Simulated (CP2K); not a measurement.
# CH7BP− (SMILES C[BH2-]P) at GFN1-xTB, part 2 of 2

CP2K 2026.2. Earlier steps stand in the parts before.

## 3. The triplet

molecule.xyz reads:

```xyz
10

C     -0.888820     0.675340    -0.759280
B     -0.262620    -0.562590     0.111070
P      1.204330     0.147100     1.301550
H     -1.696100     0.332490    -1.414450
H     -0.141770     1.152530    -1.399220
H     -1.306730     1.458730    -0.122240
H     -1.083890    -1.040730     0.867320
H      0.226540    -1.418380    -0.595520
H      1.756180    -1.071550     1.665050
H      2.192880     0.327060     0.345730
```

run.py reads:

```python
import numpy as np
from ase.io import read
from ase.calculators.cp2k import CP2K

atoms = read("molecule.xyz")
atoms.set_cell([11.9, 10.9, 11.1])
atoms.center()
cp2k_input = """
&FORCE_EVAL
    METHOD QUICKSTEP
    &DFT
        CHARGE -1
        MULTIPLICITY 3
        UKS T
        &QS
            METHOD XTB
            EPS_DEFAULT 1.0E-10
            &XTB
                GFN_TYPE 1
                CHECK_ATOMIC_CHARGES F
            &END XTB
        &END QS
        &POISSON
            PERIODIC NONE
            POISSON_SOLVER ANALYTIC
        &END POISSON
        &SCF
            SCF_GUESS ATOMIC
            EPS_SCF 1.0E-07
            MAX_SCF 50
            &OT ON
                MINIMIZER DIIS
                PRECONDITIONER FULL_ALL
            &END OT
            &OUTER_SCF
                EPS_SCF 1.0E-07
                MAX_SCF 5
            &END OUTER_SCF
        &END SCF
        &PRINT
            &MOMENTS
                PERIODIC F
                REFERENCE COM
                MAX_MOMENT 1
            &END MOMENTS
            &MO_CUBES
                NLUMO 5
                NHOMO -1
                WRITE_CUBE F
            &END MO_CUBES
            &HIRSHFELD OFF
            &END HIRSHFELD
        &END PRINT
    &END DFT
    &SUBSYS
    &END SUBSYS
&END FORCE_EVAL
"""
calc = CP2K(command="cp2k.psmp -s", label="mol", inp=cp2k_input, basis_set=None, basis_set_file=None, potential_file=None, pseudo_potential=None, xc=None, cutoff=None, max_scf=None, charge=None, uks=False,
            force_eval_method=None, print_level="LOW", poisson_solver=None, stress_tensor=False)
atoms.calc = calc
print("E / eV:", round(atoms.get_potential_energy(), 6))
forces = atoms.get_forces()
print(np.array2string(forces, precision=5, suppress_small=True))
print("largest force / (eV/A): %.4f" % np.linalg.norm(forces, axis=1).max())
```

Run with:

```console
OMP_NUM_THREADS=1 python run.py
```

What it wrote:

```text
E / eV: -269.423391
[[ 0.18162 -0.24264  0.15269]
 [-1.18414  0.14755 -0.06184]
 [-2.4395   2.73376 -0.213  ]
 [-0.06925 -0.09362 -0.0358 ]
 [ 0.04392  0.04771  0.06469]
 [ 0.09975  0.0457   0.08012]
 [-0.21802 -0.09988  0.01737]
 [ 0.43656 -0.00563  0.12922]
 [ 1.46066 -2.48166  0.32559]
 [ 1.68842 -0.0513  -0.45904]]
largest force / (eV/A): 3.6701
```

mol.out:

```text
CP2K| version string:                                       CP2K version 2026.2
 CP2K| Input file name                                                   mol.inp

 GLOBAL| Basis set file name                                           BASIS_SET
 GLOBAL| Potential file name                                           POTENTIAL
 GLOBAL| Coordinate file name                                      __STD_INPUT__
 GLOBAL| Method name                                                        CP2K
 GLOBAL| Project name                                                        mol
 GLOBAL| Run type                                                   ENERGY_FORCE
 GLOBAL| FFT library                                                       FFTW3
 GLOBAL| Diagonalization library                                       ScaLAPACK
 GLOBAL| Global print level                                                  LOW
 GLOBAL| Total number of message passing processes                             1
 GLOBAL| Number of threads for this process                                    1
 GLOBAL| CPU model name                                                  UNKNOWN

 GENERATE|  Preliminary Number of Bonds generated:                             0
 GENERATE|  Achieved consistency in connectivity generation.

 *** WARNING in qs_kind_types.F:2330 :: Information provided in the input ***
 *** file regarding BASIS for KIND <C> will be ignored!                   ***

 *** WARNING in qs_kind_types.F:2330 :: Information provided in the input ***
 *** file regarding BASIS for KIND <B> will be ignored!                   ***

 *** WARNING in qs_kind_types.F:2330 :: Information provided in the input ***
 *** file regarding BASIS for KIND <P> will be ignored!                   ***

 *** WARNING in qs_kind_types.F:2330 :: Information provided in the input ***
 *** file regarding BASIS for KIND <H> will be ignored!                   ***

 TOTAL NUMBERS AND MAXIMUM NUMBERS

  Total number of            - Atomic kinds:                                   4
                             - Atoms:                                         10
                             - Shell sets:                                    21
                             - Shells:                                        21
                             - Primitive Cartesian functions:                154
                             - Cartesian basis functions:                     32
                             - Spherical basis functions:                     31

  Maximum angular momentum of the orbital basis functions:                     2

 SCF PARAMETERS         Density guess:                                    ATOMIC
                        --------------------------------------------------------
                        max_scf:                                              50
                        max_scf_history:                                       0
                        max_diis:                                              4
                        --------------------------------------------------------
                        eps_scf:                                        1.00E-07
                        eps_scf_history:                                0.00E+00
                        eps_diis:                                       0.00E+00
                        eps_eigval:                                     1.00E-05
                        --------------------------------------------------------
                        level_shift [a.u.]:                             0.000000
                        --------------------------------------------------------
                        Outer loop SCF in use
                        No variables optimised in outer loop
                        eps_scf                                         1.00E-07
                        max_scf                                                5
                        No outer loop optimization
                        step_size                                       5.00E-01

 Extrapolation method: initial_guess

 Spin 1

 Number of electrons:                                                         11
 Number of occupied orbitals:                                                 11
 Number of molecular orbitals:                                                11

 Spin 2

 Number of electrons:                                                          9
 Number of occupied orbitals:                                                  9
 Number of molecular orbitals:                                                 9

 Number of orbital functions:                                                 31
 Number of independent orbital functions:                                     31

 SCF WAVEFUNCTION OPTIMIZATION

  ----------------------------------- OT ---------------------------------------
  Minimizer      : DIIS                : direct inversion
                                         in the iterative subspace
                                         using   7 DIIS vectors
                                         safer DIIS on
  Preconditioner : FULL_ALL            : diagonalization, state selective
  Precond_solver : DEFAULT
  stepsize       :    0.15000000                  energy_gap     :    0.08000000
  eps_taylor     :   0.10000E-15                  max_taylor     :             4
  ----------------------------------- OT ---------------------------------------

  Step     Update method      Time    Convergence         Total energy    Change
  ------------------------------------------------------------------------------
     1 OT DIIS     0.15E+00    0.0     0.02516523        -9.8718359033 -9.87E+00
     2 OT DIIS     0.15E+00    0.0     0.01047000        -9.8958405620 -2.40E-02
     3 OT DIIS     0.15E+00    0.0     0.00391943        -9.8993213023 -3.48E-03
     4 OT DIIS     0.15E+00    0.0     0.00222152        -9.9004611221 -1.14E-03
     5 OT DIIS     0.15E+00    0.0     0.00126883        -9.9007452002 -2.84E-04
     6 OT DIIS     0.15E+00    0.0     0.00075976        -9.9008981009 -1.53E-04
     7 OT DIIS     0.15E+00    0.0     0.00040919        -9.9009782136 -8.01E-05
     8 OT DIIS     0.15E+00    0.0     0.00033203        -9.9010251903 -4.70E-05
     9 OT DIIS     0.15E+00    0.0     0.00023303        -9.9010880811 -6.29E-05
    10 OT DIIS     0.15E+00    0.0     0.00016501        -9.9011076361 -1.96E-05
    11 OT DIIS     0.15E+00    0.0     0.00008927        -9.9011241680 -1.65E-05
    12 OT DIIS     0.15E+00    0.0     0.00006801        -9.9011269489 -2.78E-06
    13 OT DIIS     0.15E+00    0.0     0.00002129        -9.9011277402 -7.91E-07
    14 OT DIIS     0.15E+00    0.0     0.00001183        -9.9011278282 -8.80E-08
    15 OT DIIS     0.15E+00    0.0     0.00000646        -9.9011278536 -2.54E-08
    16 OT DIIS     0.15E+00    0.0     0.00000388        -9.9011278592 -5.57E-09
    17 OT DIIS     0.15E+00    0.0     0.00000239        -9.9011278612 -1.99E-09
    18 OT DIIS     0.15E+00    0.0     0.00000073        -9.9011278635 -2.30E-09
    19 OT DIIS     0.15E+00    0.0     0.00000046        -9.9011278636 -1.41E-10
    20 OT DIIS     0.15E+00    0.0     0.00000019        -9.9011278637 -9.72E-11
    21 OT DIIS     0.15E+00    0.0     0.00000010        -9.9011278637 -5.73E-12
    22 OT DIIS     0.15E+00    0.0     0.00000006        -9.9011278637 -1.37E-12

  *** SCF run converged in    22 steps ***

  Core Hamiltonian energy:                                    -10.11381339085827
  Repulsive potential energy:                                   0.10307930824975
  Electronic energy:                                            0.11253393603817
  DFTB3 3rd order energy:                                      -0.00011343301008
  Dispersion energy:                                           -0.00281428412311
  Correction for halogen bonding:                               0.00000000000000

  Total energy:                                                -9.90112786370353

  outer SCF iter =    1 RMS gradient =   0.65E-07 energy =         -9.9011278637
  outer SCF loop converged in   1 iterations or   22 steps

 TB_DIPOLE| Dipole type                                             non-periodic
 TB_DIPOLE| Ref. Point [Bohr]      11.51156402      10.45725734      11.23677827
 TB_DIPOLE| Moment [a.u.]           0.69130324       0.45481216       0.80069729
 TB_DIPOLE| Moment [Debye]          1.75711740       1.15601709       2.03516931
 TB_DIPOLE| Derivative [a.u.]       0.00000000       0.00000000       0.00000000

  Eigenvalues of the occupied subspace spin            1
 ---------------------------------------------
      -0.47999264     -0.39276184     -0.32527436     -0.28928282
      -0.28892688     -0.26418925     -0.23223866     -0.21445981
      -0.20342879     -0.14541001      0.07102853
 Fermi Energy [eV] :    1.932785

  Eigenvalues of the occupied subspace spin            2
 ---------------------------------------------
      -0.47999264     -0.39276184     -0.32527436     -0.28928282
      -0.28892688     -0.26418925     -0.23223866     -0.21445981
      -0.20342879
 Fermi Energy [eV] :   -5.535579

 ENERGY| Total FORCE_EVAL ( QS ) energy [hartree]             -9.901127863704229

 -------------------------------------------------------------------------------
 -                                                                             -
 -                                T I M I N G                                  -
 -                                                                             -
 -------------------------------------------------------------------------------
 SUBROUTINE                       CALLS  ASD         SELF TIME        TOTAL TIME
                                MAXIMUM       AVERAGE  MAXIMUM  AVERAGE  MAXIMUM
 CP2K                                 1  1.0    0.068    0.068    0.674    0.674
 qs_forces                            1  2.0    0.000    0.000    0.490    0.490
 qs_energies                          1  3.0    0.000    0.000    0.486    0.486
 scf_env_do_scf                       1  4.0    0.000    0.000    0.468    0.468
 scf_env_do_scf_inner_loop           22  5.0    0.001    0.001    0.453    0.453
 qs_scf_new_mos                      22  6.0    0.000    0.000    0.426    0.426
 qs_scf_loop_do_ot                   22  7.0    0.000    0.000    0.426    0.426
 ot_scf_mini                         22  8.0    0.000    0.000    0.407    0.407
 dbcsr_multiply_generic            1079 11.2    0.025    0.025    0.387    0.387
 ot_mini                             22  9.0    0.000    0.000    0.288    0.288
 qs_ot_get_derivative                44 10.0    0.000    0.000    0.228    0.228
 make_m2s                          2158 12.2    0.012    0.012    0.159    0.159
 multiply_cannon                   1079 12.2    0.063    0.063    0.110    0.110
 qs_init_subsys                       1  2.0    0.003    0.003    0.107    0.107
 qs_ot_get_derivative_taylor         23 11.0    0.001    0.001    0.100    0.100
 -------------------------------------------------------------------------------

 -------------------------------------------------------------------------------
```

Run time: 1.8 s. Hardware: 1 thread of Arm Neoverse N1, shared host; peak memory 0.15 GiB.

## 4. Results

This closing draws on all 2 parts.

At GFN1-xTB:

| quantity | value |
| --- | --- |
| singlet: total energy | -10.11264 Eh |
| singlet: HOMO energy | -3.79 eV |
| singlet: dispersion energy | -7.39 kJ/mol |
| triplet: total energy | -9.90113 Eh |
| triplet: HOMO energy (highest over α and β) | 1.93 eV |
| triplet: dispersion energy | -7.39 kJ/mol |
| vertical energy of the triplet above the singlet | 5.755 eV |

In words: The method runs without spin polarisation, so open shells lack the exchange term that lowers high spin: such gaps come out too high and can have the wrong sign. At this shape the triplet lies 5.76 eV (133 kcal/mol) above the singlet. For an anion a state so high probably lies above electron detachment. The HOMO (triplet) lies at positive energy, 1.93 eV: the electron is unbound at this level or held by a compact basis; values depend on the basis.
